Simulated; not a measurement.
Ideal-gas functions of AlFH, SMILES `[F][AlH]` radical at 400 K and 1 bar, from a frequency run at PBE0-D4/def2-TZVP.

Molar mass 46.99 g/mol, point group Cs (symmetry number 1), electronic degeneracy 2, moments of inertia 1.95, 32.562, 34.512 u Å². Harmonic wavenumbers (cm⁻¹, unscaled): 571, 816, 1792.

Use S(trans) = R[1.5 ln M + 2.5 ln T − 1.1517]; rotational temperatures θ = 24.2544 K / I; S(rot) = R[ln(√π/σ · √(T³/θAθBθC)) + 1.5]; for each mode x = 1.438777 ν̃/T, S = R[x/(eˣ − 1) − ln(1 − e⁻ˣ)] and H = RT x/(eˣ − 1); 1 cm⁻¹ = 0.0119627 kJ/mol; R = 8.31446 J/(mol·K).

Task: By hand: the entropy, in J/(mol·K).

Result: Translation 163.0. Rotation: θ = 12.4382, 0.7449, 0.7028 K, giving 84.2. Vibration, mode by mode: 3.65, 1.82, 0.10, in all 5.6. Electronic 5.8. Sum 258.6 J/(mol·K).

Task: By hand: H − E and G − E in kJ/mol, counted from the electronic energy.

Result: Zero-point energy ½ × 3179 × 0.0119627 = 19.0; thermal vibration 1.6; translation, rotation and pV give 4 RT = 13.3. H − E = 33.9 kJ/mol, and G − E = 33.9 − 400 × 258.6/1000 = -69.5 kJ/mol.

Vibration gives 2 % of the entropy.

Wall times of runs on this molecule (3 atoms): PBE0-D4/def2-TZVP relaxation, 2.5 s; PBE0-D4/def2-TZVP vibrational analysis, 4.2 s. They ran on 2 threads (processor not recorded). The program was a development build.
